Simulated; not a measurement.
Candidate structures and what became of them. Methanol, drawn as CO. Multiplicity 1 throughout.

Start A:

```xyz
6

C     -0.2671     0.0780     0.2428
O      1.0114    -0.3579    -0.1472
H     -0.4163    -0.0190     1.3242
H     -0.9823    -0.5623    -0.2696
H     -0.4479     1.1180    -0.0495
H      1.1022    -0.2567    -1.1006
```
Charge 0, spin multiplicity 1.

Method: PBE-D3(BJ)/def2-TZVP, restricted.

```csv
,start,first stationary point,final structure,point group; torsions H3-C1-O2-H6 (°),ΔE (kcal/mol)
A,torsions set: H3-C1-O2-H6 = 180 deg,minimum,same bonds,Cs; -180,0.0
B,torsions set: H3-C1-O2-H6 = 0 deg,minimum,same bonds,Cs; -62,0.0
C,torsions set: H3-C1-O2-H6 = -60 deg,minimum,same bonds,Cs; -62,0.0
D,flat 2D drawing taken as the geometry,minimum,same bonds,Cs; -180,0.0
E,torsions set: H3-C1-O2-H6 = 90 deg,minimum,same bonds,Cs; 62,0.0
F,reference geometry (rough xTB geometry),minimum,same bonds,Cs; -62,0.0
G,torsions set: H3-C1-O2-H6 = 60 deg,minimum,same bonds,Cs; 62,0.0
H,torsions set: H3-C1-O2-H6 = 120 deg,minimum,same bonds,Cs; 180,0.0
```

ΔE is the electronic energy of the final structure above the lowest one found. Bonds are judged by distance (1.2 times the sum of covalent radii, 1.32 for bridging hydrogen, 1.5 where pieces are held stiffly; atoms across a flat four-ring of two O, N, S or halogen bridges, and doubly bridged s-block atoms, are not joined). These are local relaxations, not a global search.
D: The run left the plane of its flat start without a push: numerical noise or an electronic solution of lower symmetry broke it.
